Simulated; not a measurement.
Antifluorite Na2Se was calculated with G0W0@PBEsol+SOC (hard PAW, contour deformation, complete-basis limit, spin–orbit shift from PBEsol).

Numerical settings: largest k mesh 8×8×8 (not extrapolated in the mesh).

Cell (measured lattice):

```cif
data_Na8Se4
_chemical_formula_sum 'Na8 Se4'
_space_group_name_H-M_alt 'Fm-3m'
_space_group_IT_number 225
_space_group_name_Hall '-F 4 2 3'
_cell_length_a 6.82320
_cell_length_b 6.82320
_cell_length_c 6.82320
_cell_angle_alpha 90.000
_cell_angle_beta 90.000
_cell_angle_gamma 90.000
loop_
_atom_site_label
_atom_site_type_symbol
_atom_site_symmetry_multiplicity
_atom_site_Wyckoff_symbol
_atom_site_fract_x
_atom_site_fract_y
_atom_site_fract_z
_atom_site_occupancy
Na1 Na 8 c 0.25000 0.25000 0.25000 1
Se1 Se 4 a 0.00000 0.00000 0.00000 1
```
(The calculation used a cell of 3 atoms; values per cell refer to that cell.)

Task: What does this level give for the band gap?

Result: 
- band gap: 3.47 eV

Note: spin–orbit coupling enters as the shift of the gap found with a semilocal functional; cell and atoms aren't relaxed at this level.

The computed numbers hold no vibrational or temperature effects.

The result took about 8 core-hours (a rough figure).
